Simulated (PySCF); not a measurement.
Molecule: SMILES C#C/C=C/C=S, C$_{5}$H$_{4}$S.

Geometry (Å), atoms numbered from 1 in this order:
```xyz
10

C     2.833   -0.168   -0.101
C     1.641   -0.334   -0.133
C     0.259   -0.537   -0.174
C    -0.642    0.422    0.141
C    -2.040    0.201    0.094
S    -3.148    1.342    0.469
H     3.872   -0.020   -0.072
H    -0.073   -1.522   -0.480
H    -0.307    1.405    0.444
H    -2.386   -0.785   -0.209
```

Frames of a GFN2-xTB Langevin trajectory at 400 K; GIAO PBE0/pcSseg-1 shieldings in PySCF 2.14.0 with density-fitted response routines, gas phase, non-relativistic; equivalent atoms averaged within each frame.

References, each an isolated molecule treated in the same way: $^{13}$C (186.93 ppm) and $^{1}$H (31.72 ppm) against TMS; $^{33}$S (503.73 ppm) against CS2. The references are static minima.

How do the shifts (ppm) fluctuate along the trajectory?

Results:


```csv
time (fs),C5,C4,C3,C1,C2,S6,H10,H9,H8,H7
optimised geometry,250.4,158.1,136.1,113.9,87.4,1322,11.51,7.18,6.07,4.31
250,251.8,155.7,136.0,113.9,90.3,1227,11.70,6.75,6.32,3.81
425,239.8,161.8,138.0,112.3,87.6,1197,10.72,6.96,6.55,3.60
625,247.4,158.2,145.9,123.8,92.6,1143,11.40,6.67,5.96,5.78
800,266.5,160.6,125.6,106.7,96.1,1461,12.20,7.95,6.50,3.61
1000,245.1,163.7,131.9,117.4,86.7,1289,11.61,7.39,5.86,3.66
mean of frames,250.1,160.0,135.5,114.8,90.7,1263,11.52,7.15,6.24,4.09
standard deviation,10.1,3.1,7.5,6.3,3.8,122,0.54,0.53,0.31,0.95
```

5 frames give an uncertainty of the mean of about the standard deviation over 2.2 at best, since frames this close in time may not be independent; classical motion lacks zero-point vibration, and the reference would need the same averaging.

Time and hardware: 6 timed runs behind this (PBE0/pcSseg-1 NMR shielding; inputs of 10 atoms) took 4.3 to 23 s of wall time each (median 4.3 s), on one thread of AMD EPYC 9B45 (where recorded). Some hosts were shared, so the times are rough.
